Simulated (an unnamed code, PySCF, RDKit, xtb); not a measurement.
# AlBNH: a search for the lowest isomer, part 2 of 2

Only the formula AlBNH is given. Aim: find the structure of lowest free energy at 298.15 K, then its properties.

xtb, the unnamed code and PySCF; isolated molecules. The steps go on from the part before.

### 13 Frequencies after a tight-binding relaxation (GFN2-xTB)

Input file start.xyz:

```xyz
4
c419a
Al     0.000000     0.000000    -2.271510
B      0.000000     0.000000     0.785213
N      0.000000     0.000000    -0.472230
H      0.000000     0.000000     1.958526
```

Run with:

```sh
$ xtb start.xyz --gfn 2 --ohess tight
```

Log, shortened:

```text
* xtb version 6.7.1
[...]
          :  # basis functions                  19          :
[...]
          :  # electrons                        12          :
[...]
          :  Hamiltonian                  GFN2-xTB          :
[...]
          :  net charge                          0          :
          :  unpaired electrons                  0          :
[...]
   *** convergence criteria satisfied after 14 iterations ***
[...]
   *** GEOMETRY OPTIMIZATION CONVERGED AFTER 4 ITERATIONS ***
[...]
   *** convergence criteria satisfied after 3 iterations ***
[...]
         ::                     SUMMARY                     ::
         :::::::::::::::::::::::::::::::::::::::::::::::::::::
         :: total energy              -5.709717545633 Eh    ::
         :: gradient norm              0.000321927185 Eh/a0 ::
         :: HOMO-LUMO gap              2.583616072569 eV    ::
         ::.................................................::
         :: SCC energy                -5.794172038024 Eh    ::
         :: -> isotropic ES            0.031126512991 Eh    ::
         :: -> anisotropic ES          0.006825342844 Eh    ::
         :: -> anisotropic XC          0.003008239194 Eh    ::
         :: -> dispersion             -0.002040197422 Eh    ::
         :: repulsion energy           0.084454492391 Eh    ::
         :: add. restraining           0.000000000000 Eh    ::
         :: total charge               0.000000000000 e     ::
         :::::::::::::::::::::::::::::::::::::::::::::::::::::
[...]
         6        2.0000           -0.3011801              -8.1955 (HOMO)
         7                         -0.2062339              -5.6119 (LUMO)
[...]
     #   Z          covCN         q      C6AA      α(0)
     1  13 Al       0.796     0.173   378.984    50.761
     2   5 B        1.799     0.275    35.876    12.619
     3   7 N        1.624    -0.369    30.105     8.082
     4   1 H        0.946    -0.079     4.879     3.453
[...]
molecular dipole:
                 x           y           z       tot (Debye)
 q only:       -0.000      -0.000      -0.288
   full:        0.000       0.000       0.132       0.337
molecular quadrupole (traceless):
[...]
          | TOTAL ENERGY               -5.709717545629 Eh   |
          | TOTAL ENTHALPY             -5.688867001838 Eh   |
          | TOTAL FREE ENERGY          -5.717434247950 Eh   |
          | GRADIENT NORM               0.000322713457 Eh/α |
[...]
```

### 14 Electronic excitations (TD-CAM-B3LYP/def2-SVPD)

An in-house driver calls PySCF's response routines at TD-CAM-B3LYP/def2-SVPD; it has no typed input.

Log:

```text
coarse grid: 4392 points
cycle   1  E = -322.3379859958  dE =  1.277e-01  |g| = 6.427e-01  |ddm| = 3.467e+00
cycle   2  E = -322.1686853557  dE =  1.693e-01  |g| = 1.060e+00  |ddm| = 2.048e+00
cycle   3  E = -322.4405394155  dE = -2.719e-01  |g| = 4.074e-02  |ddm| = 1.000e+00
cycle   4  E = -322.4410455537  dE = -5.061e-04  |g| = 2.367e-02  |ddm| = 1.882e-01
cycle   5  E = -322.4412144493  dE = -1.689e-04  |g| = 1.834e-03  |ddm| = 6.762e-02
cycle   6  E = -322.4412159896  dE = -1.540e-06  |g| = 2.354e-04  |ddm| = 1.330e-02
final grid: 39464 points
cycle   7  E = -322.4872572168  dE = -7.498e-06  |g| = 1.141e-03  |ddm| = 2.863e-02
cycle   8  E = -322.4872571643  dE =  5.249e-08  |g| = 1.289e-03  |ddm| = 3.944e-03
cycle   9  E = -322.4872575293  dE = -3.650e-07  |g| = 3.142e-04  |ddm| = 1.319e-03
cycle  10  E = -322.4872575501  dE = -2.080e-08  |g| = 5.169e-05  |ddm| = 5.786e-04
cycle  11  E = -322.4872575510  dE = -8.869e-10  |g| = 1.275e-05  |ddm| = 1.315e-04
converged SCF energy = -322.4872575510

Static polarisability (au): isotropic 60.550, principal 53.700 53.700 74.250

Singlet excitations
state   eV       nm        f      main configurations
  1   4.5392    273.1   0.19209   H->L 0.98
  2   4.5392    273.1   0.19209   H->L+1 0.98
  3   5.9408    208.7   0.00000   H-2->L 0.31, H-1->L+1 0.31, H-1->L 0.13
  4   6.0081    206.4   0.00000   H-2->L 0.32, H-1->L+1 0.32, H-2->L+1 0.14
  5   6.0081    206.4   0.00000   H-2->L+1 0.32, H-1->L 0.32, H-1->L+1 0.14
  6   6.2309    199.0   0.04203   H->L+2 0.91
  7   6.5781    188.5   0.54161   H->L+3 0.78, H->L+6 0.18
  8   6.7492    183.7   0.11506   H->L+5 0.98

Triplet excitations (Tamm-Dancoff, eV): 2.7194 2.7194 5.3491
```

The roots found:

| excited state | energy (eV) | strength |
| --- | --- | --- |
| 1 | 4.539 | 0.1921 |
| 2 | 4.539 | 0.1921 |
| 3 | 5.941 | 0.0000 |
| 4 | 6.008 | 0.0000 |
| 5 | 6.008 | 0.0000 |
| 6 | 6.231 | 0.0420 |
| 7 | 6.578 | 0.5416 |
| 8 | 6.749 | 0.1151 |

### 15 NMR shieldings (GIAO PBE0/pcSseg-1)

An in-house driver calls PySCF's response routines at GIAO PBE0/pcSseg-1; it has no typed input.

Log:

```text
coarse grid: 4392 points
cycle   1  E = -322.3194167401  dE =  1.406e-01  |g| = 6.123e-01  |ddm| = 1.760e+00
cycle   2  E = -322.0148133045  dE =  3.046e-01  |g| = 1.236e+00  |ddm| = 1.133e+00
cycle   3  E = -322.4063139889  dE = -3.915e-01  |g| = 9.080e-02  |ddm| = 8.332e-01
cycle   4  E = -322.4084200651  dE = -2.106e-03  |g| = 3.944e-02  |ddm| = 1.183e-01
cycle   5  E = -322.4088976699  dE = -4.776e-04  |g| = 2.190e-03  |ddm| = 3.872e-02
cycle   6  E = -322.4088989999  dE = -1.330e-06  |g| = 3.618e-04  |ddm| = 2.851e-03
final grid: 39464 points
cycle   7  E = -322.4229053719  dE = -1.053e-05  |g| = 2.977e-03  |ddm| = 1.163e-02
cycle   8  E = -322.4229034229  dE =  1.949e-06  |g| = 4.299e-03  |ddm| = 4.905e-03
cycle   9  E = -322.4229075575  dE = -4.135e-06  |g| = 9.659e-04  |ddm| = 2.800e-03
cycle  10  E = -322.4229077923  dE = -2.348e-07  |g| = 1.123e-04  |ddm| = 7.124e-04
cycle  11  E = -322.4229077955  dE = -3.199e-09  |g| = 3.442e-05  |ddm| = 1.585e-04
cycle  12  E = -322.4229077958  dE = -2.509e-10  |g| = 3.462e-06  |ddm| = 3.489e-05
converged SCF energy = -322.4229077958

GIAO shielding tensors (ppm)
atom      isotropic    diamagn.    paramagn.     s11        s22        s33       span
  0 Al     461.346     791.331    -329.984    295.299    295.299    793.441    498.143
  1 B       99.210     207.014    -107.805     39.870     39.870    217.889    178.018
  2 N       37.127     325.677    -288.551   -119.350   -119.350    350.080    469.431
  3 H       29.771      29.271       0.500     26.367     26.367     36.580     10.214
```

Isotropic shieldings, averaged over atoms that the bond graph makes equivalent (absolute, not shifts):

| atoms | shielding (ppm) |
| --- | --- |
| Al1 | 461.3 |
| B2 | 99.2 |
| N3 | 37.1 |
| H4 | 29.77 |

### 16 The cation at the same geometry (PBE0/def2-TZVPD)

Input file input.yaml:

```yaml
crystal:
  periodic: [false, false, false]
  atoms:
    - {symbol: Al, position_ang: [0.000000, 0.000000, -2.271510]}
    - {symbol: B, position_ang: [0.000000, 0.000000, 0.785213]}
    - {symbol: N, position_ang: [0.000000, 0.000000, -0.472230]}
    - {symbol: H, position_ang: [0.000000, 0.000000, 1.958526]}
basis:
  gaussian: {orbitals: def2-TZVPD}
total_charge: 1
magnetization: {spin_polarized: true, initial_magnetization: 1}
hamiltonian: {xc: pbe0}
```

Run with:

```sh
$ dft run input.yaml --threads 1 --pin off --max-ram 2610MiB --events-out events.jsonl --progress --plain --runs-dir runs
```

Log:

```text
Warning: RAYON_NUM_THREADS=1 ignored (pool sized by the plan → 1); use --threads N
[... 2 set-up lines as earlier in the session ...]
  parameter a = 0.25
  parameter kappa = 0.804
  parameter beta = 0.06672455060314922
  exchange = (1 - a)*pbe_x(kappa = kappa, mu = beta*pi^2/3) + a*exact_x
  correlation = pbe_c(beta = beta)
689 factors; their error is unknown
mean field evaluation 1: about -8743.8476 eV, gradient 7.5e1 eV
mean field evaluation 2: about -8599.2814 eV, gradient 1.3e2 eV
mean field evaluation 4: about -8764.7984 eV, gradient 1.8e1 eV
mean field evaluation 8: about -8766.4998 eV, gradient 1.1e-1 eV
mean field evaluation 16: about -8766.5158 eV, gradient 1.5e-4 eV
mean field -8766.51578619 eV, -322.1635129846 hartree, gradient 4.2e-5 eV, S^2 0.752616; 0 other end points of the search recorded, 0 dependent functions left out
reference -8766.51581494 eV, -322.1635140412 hartree; 13, 12 occupied and 113, 114 virtual orbitals, 689 factors
Total energy: -8766.51581494 eV, -322.1635140412 hartree
```

Wall time 3 s (1 thread of Intel Xeon Platinum 8488C (Sapphire Rapids), shared host).

Difference from the parent: 8.47 eV.

### 17 The anion at the same geometry (PBE0/def2-TZVPD)

Input file input.yaml:

```yaml
basis:
  gaussian: {orbitals: def2-TZVPD}
crystal:
  periodic: [false, false, false]
  atoms:
    - symbol: Al
      position_ang: [0.000000, 0.000000, -2.271510]
    - symbol: B
      position_ang: [0.000000, 0.000000, 0.785213]
    - symbol: N
      position_ang: [0.000000, 0.000000, -0.472230]
    - symbol: H
      position_ang: [0.000000, 0.000000, 1.958526]
total_charge: -1
magnetization: {spin_polarized: true, initial_magnetization: 1}
hamiltonian: {xc: {name: PBE0}}
scf: {lower_state_search: off}
```

Run with:

```sh
$ dft run input.yaml --threads 1 --pin off --max-ram 2610MiB --events-out events.jsonl --progress --plain --runs-dir runs
```

Log, shortened:

```text
Warning: RAYON_NUM_THREADS=1 ignored (pool sized by the plan → 1); use --threads N
[... 2 set-up lines as earlier in the session ...]
[...]
689 factors; their error is unknown
[...]
mean field -8774.72942698 eV, -322.4653587163 hartree, gradient 7.0e-6 eV, S^2 0.764191; 0 other end points of the search recorded, 0 dependent functions left out
reference -8774.72945732 eV, -322.4653598312 hartree; 14, 13 occupied and 112, 113 virtual orbitals, 689 factors
Total energy: -8774.72945732 eV, -322.4653598312 hartree
Checks for a lower state left out: stability, starts, cluster_reference, orbital_swaps, neighbouring_geometries, increment
```

Run time: 2.2 s. Hardware: 1 thread of Intel Xeon Platinum 8488C (Sapphire Rapids), shared host.

Parent less the species with the added electron: -0.25 eV. The extra electron isn't bound at this geometry, so the number measures the basis, not the molecule.

### 18 The triplet at the same geometry (PBE0/def2-TZVPD)

Input file input.yaml:

```yaml
crystal:
  periodic: [false, false, false]
  atoms:
    - {symbol: Al, position_ang: [0.000000, 0.000000, -2.271510]}
    - {symbol: B, position_ang: [0.000000, 0.000000, 0.785213]}
    - {symbol: N, position_ang: [0.000000, 0.000000, -0.472230]}
    - {symbol: H, position_ang: [0.000000, 0.000000, 1.958526]}
basis:
  gaussian: {orbitals: def2-TZVPD}
magnetization: {spin_polarized: true, initial_magnetization: 2}
hamiltonian: {xc: {name: PBE0}}
```

Run with:

```sh
$ dft run input.yaml --threads 1 --pin off --max-ram 2610MiB --events-out events.jsonl --progress --plain --runs-dir runs
```

Log, shortened:

```text
Warning: RAYON_NUM_THREADS=1 ignored (pool sized by the plan → 1); use --threads N
[... 7 set-up lines as earlier in the session ...]
689 factors; their error is unknown
mean field evaluation 1: about -8756.1228 eV, gradient 5.4e1 eV
mean field evaluation 2: about -8578.6637 eV, gradient 1.3e2 eV
mean field evaluation 4: about -8771.0190 eV, gradient 1.4e1 eV
mean field evaluation 8: about -8772.3547 eV, gradient 9.4e-2 eV
mean field evaluation 16: about -8772.3707 eV, gradient 1.5e-4 eV
mean field -8772.37065375 eV, -322.3786753990 hartree, gradient 3.2e-5 eV, S^2 2.002750; 1 other end points of the search recorded, 0 dependent functions left out
reference -8772.37068280 eV, -322.3786764666 hartree; 14, 12 occupied and 112, 114 virtual orbitals, 689 factors
Total energy: -8772.37068280 eV, -322.3786764666 hartree
```

Run time: 4.5 s. Hardware: 1 thread of Intel Xeon Platinum 8488C (Sapphire Rapids), shared host.

It lies 2.61 eV above the singlet.

### 19 Stability of the closed-shell solution (PBE0/def2-SVP)

Input file run.py:

```python
from pyscf import gto, dft

mol = gto.M(
    atom=[
    ('Al', (0.000000, 0.000000, -2.271510)),
    ('B', (0.000000, 0.000000, 0.785213)),
    ('N', (0.000000, 0.000000, -0.472230)),
    ('H', (0.000000, 0.000000, 1.958526)),
],
    verbose=3,
    max_memory=1860,
    basis='def2-svp',
)

ks = dft.RKS(mol, xc='pbe0')
ks = ks.density_fit(auxbasis='def2-universal-jkfit')
ks.grids.level = 3
ks.max_cycle = 100
ks.kernel()
if not ks.converged:
    ks = ks.newton().run(ks.mo_coeff, ks.mo_occ)

etot = ks.e_tot
print('Final energy', etot)
mo_i, mo_e, stable_i, stable_e = ks.stability(internal=True, external=True, return_status=True)
print('stable: internal', stable_i, 'external', stable_e)
```

Run with:

```sh
$ OMP_NUM_THREADS=1 python run.py
```

Log:

```text
converged SCF energy = -322.299654622139
Final energy -322.29965462213875
<class 'pyscf.df.df_jk.DFRKS'> wavefunction is stable in the internal stability analysis
<class 'pyscf.df.df_jk.DFRKS'> wavefunction is stable in the real -> complex stability analysis
<class 'pyscf.df.df_jk.DFRKS'> wavefunction is stable in the RHF/RKS -> UHF/UKS stability analysis
stable: internal True external True
```

### 20 Outcome

This closing draws on all 2 parts.

```
                                                    quantity                                                                   value
                                      lowest structure found                                                 B=[N][Al], singlet, C∞v
                                               next finalist                           N=[B][Al], singlet, 36.2 kcal/mol higher in G
                   share at equilibrium, among the finalists                                                                 100.0 %
                                                      funnel  25 starts, 8 minima at GFN2-xTB, 7 screening runs, 3 relaxed, 3 ranked
harmonic wavenumbers, lowest and highest (PBE0-D4/def2-TZVP)                                                       108 and 2869 cm⁻¹
                         rotational constants, same geometry                                                             0.1865 cm⁻¹
                             dipole moment (PBE0/def2-TZVPD)                                                                  1.46 D
                               HOMO energy (PBE0/def2-TZVPD)                                                                -6.34 eV
                               LUMO energy (PBE0/def2-TZVPD)                                                                -1.29 eV
                             HOMO–LUMO gap (PBE0/def2-TZVPD)                                                                 5.05 eV
                  lowest excitation (TD-CAM-B3LYP/def2-SVPD)                                                     4.54 eV (f = 0.192)
         lowest triplet excitation, same level, Tamm-Dancoff                                                                 2.72 eV
                                  vertical ionisation energy                                                                 8.47 eV
                                  vertical electron affinity                      -0.25 eV (unbound: the value depends on the basis)
                               vertical triplet less singlet                                                                +2.61 eV
```

In words: The search ends on `B=[N][Al]`. Among the finalists first place is clear (36.2 kcal/mol); structures outside the list aren't covered. PBE0-D4/def2-TZVP, HF/def2-TZVPP and MP2/def2-TZVPP already put its bonding pattern lowest among the structures in one piece. A large T1 diagnostic among the finalists warns that one reference determinant may not suffice. It concerns: the finalist [B]1=[N][AlH]1 (singlet). The search is not exhaustive (a finite list of starts, one conformer a finalist), so a lower isomer can't be ruled out. The lowest isomer need not be the one that is made and kept in a bottle, which depends on barriers.
